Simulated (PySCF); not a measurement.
# How the method moves the gas-phase deprotonation enthalpies of 1H-phosphole

Structure: `c1cc[pH]c1` (C4H5P). Numbering: `[cH:1]1[cH:2][cH:3][pH:4][cH:5]1` These are map numbers, not IUPAC locants.

All levels share the PBE0-D3(BJ)/ma-def2-SVP structures and the PBE0-D3(BJ)/ma-def2-SVP thermal terms; only the single-point energies (PySCF) change. Values are gas-phase deprotonation enthalpies (298 K, kJ/mol).

Measured (NIST Chemistry WebBook): deprotonation enthalpy (ΔH) 1415 kJ/mol.

```tsv
level	P4	C3	C1	time
BP86-D3(BJ)/ma-def2-TZVP (grid 3)	1408	1614	1633	71 s
BHandHLYP/ma-def2-TZVP	1427	1641	1664	31 s
ωB97X-D3(BJ)/ma-def2-TZVP	1430	1639	1662	–
BLYP-D3(BJ)/def2-SV(P) (grid 2, diis space 4)	1440	1658	1680	18 s
```

Times are wall times for all single points of a level on 1 thread of AMD EPYC 9R45 96-Core, a shared host; the dash marks the run that also made the structures. BLYP, BP86 ran on a slower path of this set-up, which computes the density-fitting integrals anew in every SCF cycle while the other levels store them. So the times needn't show the usual order of cost, and those levels read slower than they are.

The widest spread is that of C1: 47 kJ/mol, from 1633 to 1680.

Bases without diffuse functions serve anions poorly.
